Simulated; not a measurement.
A run for the program: U-CCSD(T)/cc-pV(T+d)Z on PH3 (SMILES P), a point of a bond scan (R = 1.915 Å). Files ending in .json are basis or fitting sets from the Basis Set Exchange.

Input:
```yaml
crystal:
  periodic: [false, false, false]
  atoms:
    - {symbol: P, position_ang: [-0.00103210, 0.00010287, 0.12823017]}
    - {symbol: H, position_ang: [-0.64887142, 1.46860066, -0.91689460]}
    - {symbol: H, position_ang: [1.19074613, -0.12373938, -0.63150938]}
    - {symbol: H, position_ang: [-0.69435148, -0.96568273, -0.64600679]}
basis:
  gaussian:
    orbitals: cc-pV_T+d_Z.json
correlation: {method: ccsd_t, electrons: outside_noble_gas}
scf: {omitted_lower_state_checks: [cluster_reference]}
magnetization: {spin_polarized: true, initial_magnetization: 0}
```

Output:

```
WARN dft: RAYON_NUM_THREADS=2 ignored (pool sized by the plan → 2); use --threads N
Functional definition: HF
these checks for a lower state are left out or cut short: cluster_reference
integrals: 0.09 GiB planned
454 factors; integrals over basis functions are off by at most 8.5e-4 eV
mean field: 0.13 GiB planned
mean field evaluation 1: about -9317.5702 eV, gradient 6.5e0 eV
mean field evaluation 2: about -9317.5719 eV, gradient 6.5e0 eV
mean field evaluation 4: about -9318.1445 eV, gradient 7.8e-1 eV
mean field evaluation 8: about -9318.1519 eV, gradient 2.1e-3 eV
mean field evaluation 16: about -9318.1425 eV, gradient 2.0e-1 eV
mean field -9318.15185471 eV, -342.4357645905 hartree, gradient 3.4e-6 eV, S^2 0.000000; 2 other end points of the search recorded, 0 dependent functions left out
5 core orbitals not correlated
reference -9318.15185471 eV, -342.4357645905 hartree; 4, 4 occupied and 72, 72 virtual orbitals, 454 factors
second order -4.70282229 eV of doubles, -0.00000000 eV of singles
coupled cluster: 0.25 GiB planned
cycle   1  -5.29146932 eV  change   -5.9e-1 eV  update   7.0e-2
cycle   2  -5.55711064 eV  change   -2.7e-1 eV  update   2.8e-2
cycle   3  -5.58599099 eV  change   -2.9e-2 eV  update   9.4e-3
cycle   4  -5.58460195 eV  change    1.4e-3 eV  update   3.2e-3
cycle   5  -5.58438910 eV  change    2.1e-4 eV  update   1.2e-3
cycle   6  -5.58411931 eV  change    2.7e-4 eV  update   4.3e-4
cycle   7  -5.58431359 eV  change   -1.9e-4 eV  update   1.8e-4
cycle   8  -5.58431645 eV  change   -2.9e-6 eV  update   6.1e-5
cycle   9  -5.58430472 eV  change    1.2e-5 eV  update   1.5e-5
cycle  10  -5.58430951 eV  change   -4.8e-6 eV  update   4.7e-6
coupled cluster: 0.25 GiB planned
perturbative correction -0.21477873 eV, -0.0078929726 hartree
Total energy: -9323.95094295 eV, -342.6488771524 hartree
Checks for a lower state left out: cluster_reference
```

Self-consistency was reached.

Cost: around 4 core-seconds (rough).
